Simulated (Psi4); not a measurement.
# C2HClF (SMILES [H]/[C]=C(\F)Cl): UB3LYP/def2-QZVPD (density fitting, sweep point 6)

Aim: the vertical ionisation energy of C2HClF at UB3LYP/def2-QZVPD (density fitting, sweep point 6), from 2 runs. 

The results are computed with Psi4 1.11.

## Step 1: The molecule

C2HClF: 5 atoms, total charge 0, spin state doublet. SMILES: `[H]/[C]=C(\F)Cl`. The shape is that of a GFN2-xTB optimisation.

Bond lengths: C1–C2 1.280 Å, C2–F3 1.352 Å, C2–Cl4 1.746 Å, C1–H5 1.055 Å. Angles: C1–C2–F3 127.0°, C1–C2–Cl4 123.0°, F3–C2–Cl4 110.1°, C2–C1–H5 156.5°.

## Step 2: A single-point energy at UB3LYP/def2-QZVPD (density fitting, sweep point 6)

The input, c2hclf.inp:

```
memory 1.6 GB

molecule {
  0 2
  C      1.42022367     0.40158570     0.94533549
  C     -0.53496257    -0.17134147    -0.35959598
  F     -2.39908290     1.40743022    -1.10881570
  Cl    -1.14095994    -3.22982541    -1.43681546
  H      2.65478175     1.59215095     1.95991055
  units bohr
  symmetry c1
}

set globals {
  basis                def2-QZVPD
  reference            uks
  puream               true
  scf_type             df
  dft_radial_points    99
  dft_spherical_points 590
  maxiter              150
}

energy('b3lyp')
```

The run is started by

```bash
$ psi4 c2hclf.inp c2hclf.out -n 1
```

c2hclf.out, shortened:

```text
[...]
  Running in c1 symmetry.
[...]
  Nuclear repulsion =  139.407243791438844
[...]
  Multiplicity = 2
[...]
  Nalpha       = 20
  Nbeta        = 19
[...]
    Number of basis functions: 304
[...]
   @DF-UKS iter   1:  -636.41594280379286    6.59926e-02   2.97586e-03 ADIIS/DIIS
[...]
   @DF-UKS iter  12:  -636.86036840420218   -2.50029e-07   3.63375e-07 DIIS
[...]
   @S^2 Observed:                7.581389600E-01
[...]
    Orbital Energies [Eh]
    ---------------------
    Alpha Occupied:
       1A   -101.557725     2A    -24.725148     3A    -10.334445
       4A    -10.228764     5A     -9.488594     6A     -7.251220
       7A     -7.242145     8A     -7.241752     9A     -1.258796
      10A     -0.895652    11A     -0.788436    12A     -0.623411
      13A     -0.559858    14A     -0.527369    15A     -0.501048
      16A     -0.425660    17A     -0.374456    18A     -0.353276
      19A     -0.293314    20A     -0.281634
    Alpha Virtual:
      21A     -0.020292    22A     -0.009811    23A      0.006595
      24A      0.019228    25A      0.031386    26A      0.038424
[...]
  @DF-UKS Final Energy:  -636.86036840420218
   => Energetics <=
    Nuclear Repulsion Energy =            139.4072437914388445
    One-Electron Energy =               -1154.2971217100191552
    Two-Electron Energy =                 418.2637504990030379
    DFT Exchange-Correlation Energy =     -40.2342409846248401
    Empirical Dispersion Energy =           0.0000000000000000
    VV10 Nonlocal Energy =                  0.0000000000000000
    Total Energy =                       -636.8603684042020632
[...]
 Multipole Moments:
 ------------------------------------------------------------------------------------
     Multipole            Electronic (a.u.)      Nuclear  (a.u.)        Total (a.u.)
 ------------------------------------------------------------------------------------
 L = 1.  Multiply by 2.5417464519 to convert [e a0] to [Debye]
 Dipole X            :         -2.1379531            2.6217606            0.4838075
 Dipole Y            :         -0.9593109            1.1466603            0.1873494
 Dipole Z            :         -1.5042638            1.8372082            0.3329444
 Magnitude           :                                                    0.6164588
[...]
```

It took 80 s on 1 thread of Intel Xeon Platinum 8488C (Sapphire Rapids), shared host; peak memory 1.1 GiB.

## Step 3: The singlet cation, same level

The input, job.inp:

```
memory 1600 mb

molecule {
  1 1
  C      1.42022367     0.40158570     0.94533549
  C     -0.53496257    -0.17134147    -0.35959598
  F     -2.39908290     1.40743022    -1.10881570
  Cl    -1.14095994    -3.22982541    -1.43681546
  H      2.65478175     1.59215095     1.95991055
  units au
  symmetry c1
}

set {
  basis def2-QZVPD
  puream true
  scf_type df
  dft_radial_points 99
  dft_spherical_points 590
}

E, wfn = energy("b3lyp", return_wfn=True)
```

The run is started by

```bash
$ psi4 -i job.inp -o job.out -n 1
```

job.out, shortened:

```text
[...]
  Running in c1 symmetry.
[...]
  Nuclear repulsion =  139.407243791438844
[...]
  Multiplicity = 1
[...]
  Nalpha       = 19
  Nbeta        = 19
[...]
    Number of basis functions: 304
[...]
   @DF-RKS iter   1:  -636.05437671899256    4.27559e-01   2.84564e-03 ADIIS/DIIS
[...]
   @DF-RKS iter  10:  -636.47979601669294   -5.82683e-08   2.04204e-07 DIIS
[...]
    Orbital Energies [Eh]
    ---------------------
    Doubly Occupied:
       1A   -101.827808     2A    -24.985446     3A    -10.622220
       4A    -10.586657     5A     -9.755315     6A     -7.518734
       7A     -7.509252     8A     -7.507438     9A     -1.508158
      10A     -1.160653    11A     -1.068695    12A     -0.883524
      13A     -0.836751    14A     -0.777537    15A     -0.751827
      16A     -0.674371    17A     -0.627817    18A     -0.594310
      19A     -0.562671
[...]
  @DF-RKS Final Energy:  -636.47979601669294
   => Energetics <=
    Nuclear Repulsion Energy =            139.4072437914388445
    One-Electron Energy =               -1143.7456148954313448
    Two-Electron Energy =                 407.7876139867945540
    DFT Exchange-Correlation Energy =     -39.9290388994949907
    Empirical Dispersion Energy =           0.0000000000000000
    VV10 Nonlocal Energy =                  0.0000000000000000
    Total Energy =                       -636.4797960166929442
[...]
 Multipole Moments:
 ------------------------------------------------------------------------------------
     Multipole            Electronic (a.u.)      Nuclear  (a.u.)        Total (a.u.)
 ------------------------------------------------------------------------------------
 L = 1.  Multiply by 2.5417464519 to convert [e a0] to [Debye]
 Dipole X            :         -1.0964881            2.6217606            1.5252725
 Dipole Y            :         -0.6241055            1.1466603            0.5225548
 Dipole Z            :         -0.8021682            1.8372082            1.0350400
 Magnitude           :                                                    1.9159403
[...]
```

It took 38 s on 1 thread of Intel Xeon Platinum 8488C (Sapphire Rapids), shared host; peak memory 1.1 GiB.

## Step 4: What came out

At UB3LYP/def2-QZVPD (density fitting, sweep point 6):

| quantity | value |
| --- | --- |
| doublet C2HClF: total energy | -636.86037 Eh |
| doublet C2HClF: dipole moment | 1.57 D |
| doublet C2HClF: HOMO energy (highest over α and β) | -7.66 eV |
| doublet C2HClF: LUMO energy (lowest over α and β) | -3.58 eV |
| doublet C2HClF: ⟨S²⟩ | 0.758 |
| singlet cation: total energy | -636.47980 Eh |
| singlet cation: HOMO energy | -15.31 eV |
| singlet cation: LUMO energy | -12.88 eV |
| singlet cation: HOMO–LUMO gap | 2.44 eV |
| vertical ionisation energy (to the singlet cation) | 10.356 eV |

In words: The vertical ionisation energy comes to 10.36 eV (239 kcal/mol). Only the singlet of the ionised species was computed; a triplet could lie lower.
